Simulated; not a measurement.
For SnS (Pnma, No. 62), PBE (plane waves, PAW) gives:

```
Item                                  Value
---------------------------  --------------
equilibrium volume per atom   25.66 Å³/atom
formation enthalpy           -0.478 eV/atom
```

Question: What does PBE-D3(BJ) (plane waves, PAW) give for the same quantities?

Answer: 
- equilibrium volume per atom: 23.76 Å³/atom (decreases by 7.4 %)
- formation enthalpy: -0.524 eV/atom (moves by -0.046 eV/atom)

Changes are worked out from the printed values.

Unless a cell is named, each level is at its own relaxed cell (PBE 25.66, PBE-D3(BJ) 23.76 Å³/atom).

Levels without +SOC leave out spin–orbit coupling, which shifts energies and cells of such heavy elements.

Caveats: the cell comes from a level without a dispersion term, which matters for the spacing of layers, chains or molecules (PBE); the relaxation could not lower the start's symmetry, so the cell can be a saddle point above a distorted one (PBE, PBE-D3(BJ)). The program's density-functional and Hartree–Fock values are scalar-relativistic unless marked +SOC, with PAW data made under PBE.
